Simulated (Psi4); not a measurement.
# BH2ClO (SMILES OBCl): M06-2X/def2-SVPD

Aim: the vertical singlet–triplet gap of BH2ClO at M06-2X/def2-SVPD, from 2 runs. 

The calculation is run with Psi4 1.11.

### 1 The structure to begin with

BH2ClO has 5 atoms, charge 0, and is taken as a singlet. As SMILES, `OBCl`. Geometry: relaxed at PBE0-D4/def2-TZVP. This is one conformer, not always the lowest.

Bond lengths: O1–B2 1.340 Å, B2–Cl3 1.766 Å, O1–H4 0.963 Å, B2–H5 1.189 Å. Angles: O1–B2–Cl3 121.0°, O1–B2–H5 119.8°, Cl3–B2–H5 119.2°, B2–O1–H4 113.9°.

### 2 The energy at M06-2X/def2-SVPD

input.in reads:

```
memory 1.6 GB

molecule geom {
  O     -1.63140056    -1.16898458    -0.00548021
  B      0.71620620    -0.25927042     0.26059323
  Cl     1.49023802     2.82703028    -0.74700874
  H     -2.79244829     0.00226767    -0.77422079
  H      2.31170197    -1.54031576     1.18788184
  units bohr
  symmetry c1
  no_reorient
  no_com
}

set {
  basis                def2-SVPD
  reference            rks
  puream               true
  e_convergence        1e-09
  d_convergence        1e-08
  scf_type             pk
  dft_radial_points    99
  dft_spherical_points 590
}

E, wfn = energy("m06-2x", return_wfn=True)
oeprop(wfn, "DIPOLE", "MULLIKEN_CHARGES", "LOWDIN_CHARGES")
print_variables()
```

The run is started by

```
$ psi4 -i input.in -o input.out -n 1
```

input.out:

```text
[...]
  Running in c1 symmetry.
[...]
  Nuclear repulsion =   84.721670250700868
[...]
  Multiplicity = 1
[...]
  Nalpha       = 16
  Nbeta        = 16
[...]
    Number of basis functions: 86
[...]
   @RKS iter   1:  -561.20069086687090   -3.34905e-01   6.03668e-03 ADIIS/DIIS
[...]
   @RKS iter  11:  -561.30835253434395   -1.47793e-12   4.83594e-09 DIIS
[...]
    Orbital Energies [Eh]
    ---------------------
    Doubly Occupied:
       1A   -102.651054     2A    -19.683697     3A     -9.819019
       4A     -7.544342     5A     -7.541062     6A     -7.540101
       7A     -7.139190     8A     -1.169907     9A     -0.937467
      10A     -0.679274    11A     -0.555015    12A     -0.522862
      13A     -0.485319    14A     -0.428486    15A     -0.404384
      16A     -0.388927
[...]
  @RKS Final Energy:  -561.30835253434395
   => Energetics <=
    Nuclear Repulsion Energy =             84.7216702507008677
    One-Electron Energy =                -940.9926384471734764
    Two-Electron Energy =                 314.7617207254831442
    DFT Exchange-Correlation Energy =     -19.7991050633544710
    Empirical Dispersion Energy =           0.0000000000000000
    VV10 Nonlocal Energy =                  0.0000000000000000
    Total Energy =                       -561.3083525343439533
[...]
 Multipole Moments:
 ------------------------------------------------------------------------------------
     Multipole            Electronic (a.u.)      Nuclear  (a.u.)        Total (a.u.)
 ------------------------------------------------------------------------------------
 L = 1.  Multiply by 2.5417464519 to convert [e a0] to [Debye]
 Dipole X            :        -15.7738416           15.3831265           -0.3907150
 Dipole Y            :        -35.8368015           35.8732379            0.0364365
 Dipole Z            :         10.9083015          -11.0263631           -0.1180616
 Magnitude           :                                                    0.4097858
[...]
  Mulliken Charges: (a.u.)
   Center  Symbol    Alpha    Beta     Spin     Total
       1     O     4.17637  4.17637  0.00000 -0.35273
       2     B     2.31968  2.31968  0.00000  0.36065
       3    CL     8.72200  8.72200  0.00000 -0.44400
       4     H     0.41590  0.41590  0.00000  0.16820
       5     H     0.36606  0.36606  0.00000  0.26789
   Total alpha = 16.00000, Total beta = 16.00000, Total charge = -0.00000
  Lowdin Charges: (a.u.)
   Center  Symbol    Alpha    Beta     Spin     Total
       1     O     4.04592  4.04592  0.00000 -0.09184
[...]
```

Wall time 24 s (1 thread of Intel Xeon Platinum 8375C at 2.90GHz (Ice Lake), shared host); peak memory 0.87 GiB.

### 3 The triplet, same level

input.in reads:

```
memory 1600 mb

molecule {
  0 3
  O     -0.863300    -0.618600    -0.002900
  B      0.379000    -0.137200     0.137900
  Cl     0.788600     1.496000    -0.395300
  H     -1.477700     0.001200    -0.409700
  H      1.223300    -0.815100     0.628600
  symmetry c1
  no_reorient
  no_com
}

set basis def2-SVPD
set reference uks
set puream true
set e_convergence 1e-09
set d_convergence 1e-08
set scf_type pk
set dft_radial_points 99
set dft_spherical_points 590
set maxiter 200

result, w = energy("m06-2x", return_wfn=True)
oeprop(w, "MAYER_INDICES", "WIBERG_LOWDIN_INDICES", "DIPOLE", title="M06-2X")
```

The run is started by

```
$ psi4 -n 1 input.in input.out
```

input.out:

```text
[...]
  Running in c1 symmetry.
[...]
  Nuclear repulsion =   84.721670096920306
[...]
  Multiplicity = 3
[...]
  Nalpha       = 17
  Nbeta        = 15
[...]
    Number of basis functions: 86
[...]
   @UKS iter   1:  -560.84438556657290    2.14005e-02   7.49312e-03 ADIIS/DIIS
[...]
   @UKS iter  17:  -561.04758896342526   -1.10276e-11   9.72810e-09 DIIS
[...]
   @S^2 Observed:                2.007590439E+00
[...]
    Orbital Energies [Eh]
    ---------------------
    Alpha Occupied:
       1A   -102.729308     2A    -19.639680     3A     -9.891742
       4A     -7.625109     5A     -7.613927     6A     -7.611787
       7A     -7.086595     8A     -1.135575     9A     -0.997948
      10A     -0.663658    11A     -0.582762    12A     -0.540724
      13A     -0.486919    14A     -0.466849    15A     -0.437923
      16A     -0.437094    17A     -0.139171
    Alpha Virtual:
      18A      0.014766    19A      0.043922    20A      0.055174
      21A      0.077519    22A      0.096014    23A      0.099201
      24A      0.114734    25A      0.140454    26A      0.141755
[...]
  @UKS Final Energy:  -561.04758896342526
   => Energetics <=
    Nuclear Repulsion Energy =             84.7216700969203060
    One-Electron Energy =                -940.1903865651249816
    Two-Electron Energy =                 314.1962641763485067
    DFT Exchange-Correlation Energy =     -19.7751366715690864
    Empirical Dispersion Energy =           0.0000000000000000
    VV10 Nonlocal Energy =                  0.0000000000000000
    Total Energy =                       -561.0475889634251416
[...]
 Multipole Moments:
 ------------------------------------------------------------------------------------
     Multipole            Electronic (a.u.)      Nuclear  (a.u.)        Total (a.u.)
 ------------------------------------------------------------------------------------
 L = 1.  Multiply by 2.5417464519 to convert [e a0] to [Debye]
 Dipole X            :        -15.3917984           15.3831266           -0.0086718
 Dipole Y            :        -35.1867588           35.8732380            0.6864792
 Dipole Z            :         10.7541692          -11.0263630           -0.2721937
 Magnitude           :                                                    0.7385244
[...]
```

Wall time 53 s (1 thread of Intel Xeon Platinum 8375C at 2.90GHz (Ice Lake), shared host); peak memory 0.87 GiB.

### 4 Summary of results

At M06-2X/def2-SVPD:

```
                                        quantity          value
                           singlet: total energy  -561.30835 Eh
                          singlet: dipole moment         1.04 D
                            singlet: HOMO energy      -10.58 eV
                            singlet: LUMO energy        0.29 eV
                          singlet: HOMO–LUMO gap       10.87 eV
                           triplet: total energy  -561.04759 Eh
                          triplet: dipole moment         1.88 D
     triplet: HOMO energy (highest over α and β)       -3.79 eV
                                   triplet: ⟨S²⟩          2.008
vertical energy of the triplet above the singlet       7.096 eV
```

**Reading.** At this shape the triplet lies 7.10 eV (685 kJ/mol) above the singlet. Mulliken charges (singlet) run from -0.44 on Cl3 to +0.36 on B2; in a basis this large or diffuse they mean little.
